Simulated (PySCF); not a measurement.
Gas-phase reaction: 2 Al(CH₃)₂OH + C₄H₈ (trans-2-butene) ⇌ Al₂O + CH₃CHO (ethanal) + 3 C₂H₆

Method: PySCF energies plus ideal-gas RRHO corrections (1 bar). S°(298 K) at PBE0/def2-TZVP differs from the NASA 1993 table for Al₂O (+6 J/mol/K); whether the harmonic model or the table's entry is off was not settled. † marks an energy on the PBE0/def2-TZVP geometry and frequencies; other levels use their own. MP2 freezes the core. 6-31G* has spherical d functions here. All species are closed-shell singlets. B3LYP is the form with VWN-RPA correlation. Methyl groups turn as free rotors in Al(CH₃)₂OH. Al(CH₃)₂OH: computed as isolated molecules; such fragments, hydroxides, amides, oligomers or adducts are transient or little studied in the gas. MP2 isn't extrapolated to the basis-set limit; its ΔH°(298 K) is 153.1 kJ in def2-SVP and 216.4 kJ in def2-TZVPP. The harmonic model lacks anharmonicity and excited electronic states, which grow with temperature; levels with a mode under 35 cm⁻¹ are left out. Internal rotation in C₄H₈ (trans-2-butene), CH₃CHO (ethanal), C₂H₆ is treated as a harmonic vibration of one conformer, which makes the entropy rough. Soft modes under 120 cm⁻¹ make the harmonic entropy rough for Al₂O.

```csv
level,"ΔE electronic, kJ","ΔH°(298 K), kJ","ΔS°(298 K), J/K","ΔG°(2500 K), kJ"
B3LYP/6-31G*,56,78,225,-385
BLYP/def2-TZVP†,108,128,221,-321
HF/6-31G*,34,58,226,-404
M06-2X/def2-TZVP†,174,194,221,-255
MP2/def2-SVP†,133,153,221,-296
PBE/def2-SVP,130,149,218,-294
PBE/def2-TZVP†,149,169,221,-281
PBE0/def2-QZVP†,175,196,221,-254
PBE0/def2-TZVP,162,183,221,-267
ωB97M-V/def2-TZVP†,159,180,221,-270
ωB97X-V/def2-TZVP†,172,193,221,-257
```
ΔH° is lowest at HF/6-31G* and highest at PBE0/def2-QZVP†. No reference value is set beside these.
